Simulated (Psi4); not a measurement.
# AlHSCl (SMILES [SH][Al][Cl]): UHF/cc-pV5Z (density fitting, sweep point 4)

What is the vertical ionisation energy of AlHSCl at UHF/cc-pV5Z (density fitting, sweep point 4)? Input form: a Python script.

The results are computed with Psi4 1.11.

**1. Starting point**

The species is AlHSCl (4 atoms), meant as a doublet with charge 0. As SMILES, `[SH][Al][Cl]`. Geometry: relaxed at PBE0-D4/def2-TZVP.

Bond lengths: S1–Al2 2.193 Å, Al2–Cl3 2.107 Å, S1–H4 1.345 Å. Angles: S1–Al2–Cl3 115.5°, Al2–S1–H4 92.8°.

**2. A single-point energy at UHF/cc-pV5Z (density fitting, sweep point 4)**

run.py

```python
import psi4

psi4.set_memory('1600 MB')
psi4.set_num_threads(1)
psi4.core.set_output_file('psi4.out', False)

mol = psi4.geometry("""
0 2
S      0.439800     0.984900    -0.744700
Al    -0.394100    -0.525900     0.609100
Cl     0.226200    -2.507400     0.251000
H     -0.216400     1.988100    -0.135600
symmetry c1
""")

psi4.set_options({
    'basis': 'cc-pV5Z',
    'reference': 'uhf',
    'puream': True,
    'scf_type': 'df',
    'maxiter': 150,
})

e_tot, wfn = psi4.energy("scf", molecule=mol, return_wfn=True)
print('E =', round(e_tot, 9))
```

The run is started by

```console
$ python run.py
```

psi4.out:

```text
[...]
  Running in c1 symmetry.
[...]
  Nuclear repulsion =  156.154884339548801
[...]
  Multiplicity = 2
[...]
  Nalpha       = 24
  Nbeta        = 23
[...]
    Number of basis functions: 340
[...]
   @DF-UHF iter   1: -1099.62928049907941   -5.48731e-01   1.10091e-03 ADIIS/DIIS
[...]
   @DF-UHF iter   8: -1099.69075802207567   -4.19186e-07   5.61772e-07 DIIS
[...]
   @S^2 Observed:                7.553371229E-01
[...]
    Orbital Energies [Eh]
    ---------------------
    Alpha Occupied:
       1A   -104.822499     2A    -91.957155     3A    -58.541381
       4A    -10.549372     5A     -8.960762     6A     -8.017225
       7A     -8.014986     8A     -8.014864     9A     -6.643568
      10A     -6.641603    11A     -6.640261    12A     -4.952242
      13A     -3.266956    14A     -3.263180    15A     -3.261914
      16A     -1.082996    17A     -0.966841    18A     -0.586298
      19A     -0.542781    20A     -0.479736    21A     -0.473283
      22A     -0.469085    23A     -0.393931    24A     -0.331082
    Alpha Virtual:
      25A      0.027711    26A      0.073064    27A      0.084137
[...]
  @DF-UHF Final Energy: -1099.69075802207567
   => Energetics <=
    Nuclear Repulsion Energy =            156.1548843395488007
    One-Electron Energy =               -1834.4121271563863047
    Two-Electron Energy =                 578.5664847947616636
    Total Energy =                      -1099.6907580220758973
  UHF NO Occupations:
  HONO-2 :   22  A 1.9996321
  HONO-1 :   23  A 1.9981850
[...]
 Multipole Moments:
 ------------------------------------------------------------------------------------
     Multipole            Electronic (a.u.)      Nuclear  (a.u.)        Total (a.u.)
 ------------------------------------------------------------------------------------
 L = 1.  Multiply by 2.5417464519 to convert [e a0] to [Debye]
 Dipole X            :         -0.5871140            0.0701244           -0.5169896
 Dipole Y            :         -3.4730258            4.0397278            0.5667020
 Dipole Z            :          1.4551691           -0.9297211            0.5254480
 Magnitude           :                                                    0.9297984
[...]
```

The script printed:

```text
E = -1099.690758022
```

Run time: 14 s. Hardware: 1 thread of Intel Xeon Platinum 8488C (Sapphire Rapids), shared host; peak memory 1.1 GiB.

**3. The singlet cation, same level**

calc.py

```python
import psi4

psi4.set_memory('1600 MB')
psi4.set_num_threads(1)
psi4.set_output_file('run.log', False)

mol = psi4.geometry("""
1 1
S      0.439800     0.984900    -0.744700
Al    -0.394100    -0.525900     0.609100
Cl     0.226200    -2.507400     0.251000
H     -0.216400     1.988100    -0.135600
units angstrom
symmetry c1
""")

psi4.set_options({
    'basis': 'cc-pV5Z',
    'reference': 'rhf',
    'puream': True,
    'scf_type': 'df',
})

energy_value, wavefunction = psi4.energy("hf", return_wfn=True)
print(f'total energy {energy_value:.8f} hartree = {energy_value * 27.211386:.5f} eV')
```

The run is started by

```console
$ python calc.py
```

run.log:

```text
[...]
  Running in c1 symmetry.
[...]
  Nuclear repulsion =  156.154884339548801
[...]
  Multiplicity = 1
[...]
  Nalpha       = 23
  Nbeta        = 23
[...]
    Number of basis functions: 340
[...]
   @DF-RHF iter   1: -1099.29999501418001   -2.19445e-01   1.16153e-03 ADIIS/DIIS
[...]
   @DF-RHF iter   8: -1099.38652299281694   -5.30861e-07   4.95783e-07 DIIS
[...]
    Orbital Energies [Eh]
    ---------------------
    Doubly Occupied:
       1A   -105.036026     2A    -92.185169     3A    -58.828734
       4A    -10.760258     5A     -9.185997     6A     -8.226635
       7A     -8.225633     8A     -8.225622     9A     -6.866456
      10A     -6.866162    11A     -6.865147    12A     -5.231723
      13A     -3.546040    14A     -3.545438    15A     -3.543482
      16A     -1.278834    17A     -1.170515    18A     -0.782919
      19A     -0.735633    20A     -0.669167    21A     -0.666653
      22A     -0.658128    23A     -0.599032
[...]
  @DF-RHF Final Energy: -1099.38652299281694
   => Energetics <=
    Nuclear Repulsion Energy =            156.1548843395488007
    One-Electron Energy =               -1823.6839269473850891
    Two-Electron Energy =                 568.1425196150194097
    Total Energy =                      -1099.3865229928169356
[...]
 Multipole Moments:
 ------------------------------------------------------------------------------------
     Multipole            Electronic (a.u.)      Nuclear  (a.u.)        Total (a.u.)
 ------------------------------------------------------------------------------------
 L = 1.  Multiply by 2.5417464519 to convert [e a0] to [Debye]
 Dipole X            :         -1.5152666            0.0701244           -1.4451422
 Dipole Y            :         -2.7103190            4.0397278            1.3294088
 Dipole Z            :          2.4514952           -0.9297211            1.5217742
 Magnitude           :                                                    2.4842626
[...]
```

Standard output:

```text
total energy -1099.38652299 hartree = -29915.83104 eV
```

It took 12 s on 1 thread of Intel Xeon Platinum 8488C (Sapphire Rapids), shared host; peak memory 1.1 GiB.

**4. Outcome**

At UHF/cc-pV5Z (density fitting, sweep point 4):

| quantity | value |
| --- | --- |
| doublet AlHSCl: total energy | -1099.69076 Eh |
| doublet AlHSCl: dipole moment | 2.36 D |
| doublet AlHSCl: HOMO energy (highest over α and β) | -9.01 eV |
| doublet AlHSCl: LUMO energy (lowest over α and β) | 0.10 eV |
| doublet AlHSCl: ⟨S²⟩ | 0.755 |
| singlet cation: total energy | -1099.38652 Eh |
| singlet cation: HOMO energy | -16.30 eV |
| singlet cation: LUMO energy | -7.48 eV |
| singlet cation: HOMO–LUMO gap | 8.82 eV |
| vertical ionisation energy (to the singlet cation) | 8.279 eV |

What this shows: The vertical ionisation energy comes to 8.28 eV (799 kJ/mol). Only the singlet of the ionised species was computed; a triplet could lie lower.
